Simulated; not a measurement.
Job for the program: U-B3LYP/cc-pV(T+d)Z on AlCl, a point of a bond scan (R = 1.944 Å). Files ending in .json are basis or fitting sets from the Basis Set Exchange.

Input:
```yaml
crystal:
  periodic: [false, false, false]
  atoms:
    - {symbol: Al, position_ang: [-0.00000000, -0.00000000, -1.22410432]}
    - {symbol: Cl, position_ang: [0.00000000, 0.00000000, 0.72006137]}
basis:
  gaussian:
    orbitals: cc-pV_T+d_Z.json
hamiltonian:
  xc: {name: B3LYP}
magnetization: {spin_polarized: true, initial_magnetization: 0}
```

The head of its log:

```
WARN dft: RAYON_NUM_THREADS=1 ignored (pool sized by the plan → 1); use --threads N
Functional definition: B3LYP
integrals: 0.02 GiB planned
636 factors; their error is unknown
mean field: 0.25 GiB planned
mean field evaluation 1: about -19121.7525 eV, gradient 1.2e1 eV
mean field evaluation 2: about -19121.6636 eV, gradient 1.3e1 eV
```

Q: Predict the final total energy.

A: -702.7368 hartree.
